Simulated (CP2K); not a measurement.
# BH2ClO (SMILES OBCl) at PBE/DZVP-MOLOPT-SR-GTH (core potential)

Aim: the energy change on altering one bond length of BH2ClO at PBE/DZVP-MOLOPT-SR-GTH (core potential), from 2 runs. 

The results are computed with CP2K 2026.2.

## Step 1: The molecule

BH2ClO has 5 atoms, charge 0, and is taken as a singlet. As SMILES, `OBCl`. The shape is that of a PBE0-D4/def2-TZVP optimisation. This is one conformer, not always the lowest.

Bond lengths: O1–B2 1.340 Å, B2–Cl3 1.766 Å, O1–H4 0.963 Å, B2–H5 1.189 Å. Angles: O1–B2–Cl3 121.0°, O1–B2–H5 119.8°, Cl3–B2–H5 119.2°, B2–O1–H4 113.9°.

## Step 2: A single-point energy at PBE/DZVP-MOLOPT-SR-GTH (core potential)

gas.inp

```
&GLOBAL
  PROJECT gas
  RUN_TYPE ENERGY
  PRINT_LEVEL MEDIUM
&END GLOBAL

&FORCE_EVAL
  METHOD QUICKSTEP
  &DFT
    BASIS_SET_FILE_NAME BASIS_MOLOPT
    POTENTIAL_FILE_NAME GTH_POTENTIALS
    CHARGE 0
    MULTIPLICITY 1
    &QS
      METHOD GPW
      EPS_DEFAULT 1.0E-10
    &END QS
    &MGRID
      CUTOFF 400
      REL_CUTOFF 50
      NGRIDS 4
    &END MGRID
    &POISSON
      PERIODIC NONE
      POISSON_SOLVER MULTIPOLE
    &END POISSON
    &SCF
      SCF_GUESS ATOMIC
      EPS_SCF 1.0E-06
      MAX_SCF 40
      &OT ON
        MINIMIZER DIIS
        PRECONDITIONER FULL_ALL
      &END OT
      &OUTER_SCF
        EPS_SCF 1.0E-06
        MAX_SCF 5
      &END OUTER_SCF
    &END SCF
    &XC
      &XC_FUNCTIONAL PBE
      &END XC_FUNCTIONAL
    &END XC
    &PRINT
      &MOMENTS
        PERIODIC F
        REFERENCE COM
        MAX_MOMENT 1
      &END MOMENTS
      &MO_CUBES
        NLUMO 5
        NHOMO -1
        WRITE_CUBE F
      &END MO_CUBES
      &HIRSHFELD OFF
      &END HIRSHFELD
    &END PRINT
  &END DFT
  &SUBSYS
    &CELL
      ABC [angstrom] 9.7 9.3 8
      PERIODIC NONE
    &END CELL
    &COORD
      SCALED T
      O    0.42411340   0.39687634   0.48595625
      B    0.55218557   0.44863978   0.50355625
      Cl   0.59441237   0.62425269   0.43690625
      H    0.36077320   0.46352151   0.43510625
      H    0.63922680   0.37574731   0.56489375
    &END COORD
    &KIND O
      BASIS_SET DZVP-MOLOPT-SR-GTH-q6
      POTENTIAL GTH-PBE-q6
    &END KIND
    &KIND B
      BASIS_SET DZVP-MOLOPT-SR-GTH-q3
      POTENTIAL GTH-PBE-q3
    &END KIND
    &KIND Cl
      BASIS_SET DZVP-MOLOPT-SR-GTH-q7
      POTENTIAL GTH-PBE-q7
    &END KIND
    &KIND H
      BASIS_SET DZVP-MOLOPT-SR-GTH-q1
      POTENTIAL GTH-PBE-q1
    &END KIND
  &END SUBSYS
&END FORCE_EVAL
```

On the command line:

```sh
$ OMP_NUM_THREADS=1 cp2k.psmp -i gas.inp -o gas.out
```

The log of the run:

```text
CP2K| version string:                                       CP2K version 2026.2
[...]
 GLOBAL| Method name                                                        CP2K
[...]
 GLOBAL| Run type                                                         ENERGY
[...]
 DFT| Spin restricted Kohn-Sham (RKS) calculation                            RKS
 DFT| Multiplicity                                                             1
[...]
 DFT| Charge                                                                   0
[...]
 FUNCTIONAL| PBE:
 QS| Method:                                                                 GPW
[...]
 QS| Density cutoff [a.u.]:                                                200.0
[...]
 QS| Relative density cutoff [a.u.]:                                        25.0
[...]
                             - Atoms:                                          5
[...]
                             - Spherical basis functions:                     49
[...]
 Number of electrons:                                                         18
[...]
     1 OT DIIS     0.15E+00    0.7     0.37420393       -32.0710981172 -3.21E+01
[...]
    40 OT DIIS     0.15E+00    0.8     0.00000100       -35.0942238312 -4.50E-11
  *** SCF run converged in    40 steps ***
[...]
  Overlap energy of the core charge distribution:               0.00000313448362
  Self energy of the core charge distribution:                -84.12036177779859
  Core Hamiltonian energy:                                     22.72308613485790
  Hartree energy:                                              34.51664828076164
  Exchange-correlation energy:                                 -8.21359960354973
  Total energy:                                               -35.09422383124516
[...]
                     Mulliken Population Analysis
 #  Atom  Element  Kind  Atomic population                           Net charge
       1     O        1          6.164867                             -0.164867
       2     B        2          2.942935                              0.057065
       3     Cl       3          7.120720                             -0.120720
       4     H        4          0.843580                              0.156420
       5     H        4          0.927898                              0.072102
 # Total charge                             18.000000                 -0.000000
[...]
  Dipole moment [Debye]
    X= -0.1044251E+01 Y=  0.2755759E+00 Z= -0.3845093E+00  Total=      1.1464069
[...]
 HOMO - LUMO gap [eV] :    6.265596
 ENERGY| Total FORCE_EVAL ( QS ) energy [hartree]            -35.094223831245159
[...]
```

Run time: 32 s. Hardware: 1 thread of Arm Neoverse V2, shared host; peak memory 0.63 GiB.

## Step 3: The distorted shape at the same level

job.inp

```
&GLOBAL
    PROJECT_NAME job
    RUN_TYPE ENERGY
    PRINT_LEVEL MEDIUM
&END
&FORCE_EVAL
    METHOD Quickstep
    &DFT
        BASIS_SET_FILE_NAME BASIS_MOLOPT
        POTENTIAL_FILE_NAME GTH_POTENTIALS
        &QS
            METHOD GPW
            EPS_DEFAULT 1.0E-10
        &END
        &MGRID
            CUTOFF 400
            REL_CUTOFF 50
            NGRIDS 4
        &END
        &POISSON
            PERIODIC NONE
            POISSON_SOLVER MULTIPOLE
        &END
        &SCF
            SCF_GUESS ATOMIC
            EPS_SCF 1.0E-06
            MAX_SCF 30
            &OT
                MINIMIZER DIIS
                PRECONDITIONER FULL_ALL
            &END
            &OUTER_SCF
                EPS_SCF 1.0E-06
                MAX_SCF 10
            &END
        &END
        &XC
            &XC_FUNCTIONAL PBE
            &END
        &END
        &PRINT
            &MOMENTS
                PERIODIC F
                REFERENCE COM
                MAX_MOMENT 1
            &END
            &MO_CUBES
                NLUMO 1
                NHOMO -1
                WRITE_CUBE F
            &END
            &HIRSHFELD OFF
            &END
        &END
    &END
    &SUBSYS
        &CELL
            ABC 10.1 9.7 8.3
            PERIODIC NONE
        &END
        &COORD
            O     -1.285480    -0.279626    -0.248268
            B     -0.043180     0.201774    -0.107468
            Cl     0.366420     1.834974    -0.640668
            H     -1.899880     0.340174    -0.655068
            H      1.223300    -0.815100     0.628600
        &END
        &TOPOLOGY
            &CENTER_COORDINATES
            &END
        &END
        &KIND O
            BASIS_SET DZVP-MOLOPT-SR-GTH-q6
            POTENTIAL GTH-PBE-q6
        &END
        &KIND B
            BASIS_SET DZVP-MOLOPT-SR-GTH-q3
            POTENTIAL GTH-PBE-q3
        &END
        &KIND Cl
            BASIS_SET DZVP-MOLOPT-SR-GTH-q7
            POTENTIAL GTH-PBE-q7
        &END
        &KIND H
            BASIS_SET DZVP-MOLOPT-SR-GTH-q1
            POTENTIAL GTH-PBE-q1
        &END
    &END
&END
```

On the command line:

```sh
$ OMP_NUM_THREADS=1 cp2k.psmp -i job.inp -o job.out
```

The log of the run:

```text
CP2K| version string:                                       CP2K version 2026.2
[...]
 GLOBAL| Method name                                                        CP2K
[...]
 GLOBAL| Run type                                                         ENERGY
[...]
 DFT| Spin restricted Kohn-Sham (RKS) calculation                            RKS
 DFT| Multiplicity                                                             1
[...]
 DFT| Charge                                                                   0
[...]
 FUNCTIONAL| PBE:
 QS| Method:                                                                 GPW
[...]
 QS| Density cutoff [a.u.]:                                                200.0
[...]
 QS| Relative density cutoff [a.u.]:                                        25.0
[...]
                             - Atoms:                                          5
[...]
                             - Spherical basis functions:                     49
[...]
 Number of electrons:                                                         18
[...]
     1 OT DIIS     0.15E+00    0.8     0.36341912       -31.9965174079 -3.20E+01
[...]
     4 OT DIIS     0.15E+00    0.8     0.00000065       -35.0231691794 -6.29E-10
  *** SCF run converged in     4 steps ***
[...]
  Overlap energy of the core charge distribution:               0.00000138826609
  Self energy of the core charge distribution:                -84.12036177779859
  Core Hamiltonian energy:                                     22.48050169421540
  Hartree energy:                                              34.72146032124664
  Exchange-correlation energy:                                 -8.10477080534455
  Total energy:                                               -35.02316917941501
[...]
                     Mulliken Population Analysis
 #  Atom  Element  Kind  Atomic population                           Net charge
       1     O        1          6.136889                             -0.136889
       2     B        2          3.120600                             -0.120600
       3     Cl       3          7.091688                             -0.091688
       4     H        4          0.835680                              0.164320
       5     H        4          0.815143                              0.184857
 # Total charge                             18.000000                 -0.000000
[...]
  Dipole moment [Debye]
    X= -0.1305279E+01 Y=  0.5933452E+00 Z= -0.5821352E+00  Total=      1.5474799
[...]
 HOMO - LUMO gap [eV] :    5.464008
 ENERGY| Total FORCE_EVAL ( QS ) energy [hartree]            -35.023169179415007
[...]
```

It took 29 s on 1 thread of Arm Neoverse V2, shared host; peak memory 0.65 GiB.

## Step 4: Outcome

At PBE/DZVP-MOLOPT-SR-GTH (core potential):

| quantity | value |
| --- | --- |
| first shape: total energy | -35.09422 Eh |
| first shape: dipole moment | 1.15 D |
| first shape: HOMO energy | -7.58 eV |
| first shape: LUMO energy | -1.31 eV |
| first shape: HOMO–LUMO gap | 6.27 eV |
| distorted shape: total energy | -35.02317 Eh |
| distorted shape: dipole moment | 1.55 D |
| distorted shape: HOMO energy | -6.86 eV |
| distorted shape: LUMO energy | -1.39 eV |
| distorted shape: HOMO–LUMO gap | 5.46 eV |
| energy change with the B2–H5 bond stretched from 1.189 to 1.783 Å | 1.933 eV |

**Reading.** With the B2–H5 bond stretched from 1.189 to 1.783 Å the energy rises by 1.93 eV (45 kcal/mol). The first shape isn't relaxed at this level, so the change isn't measured from a minimum.
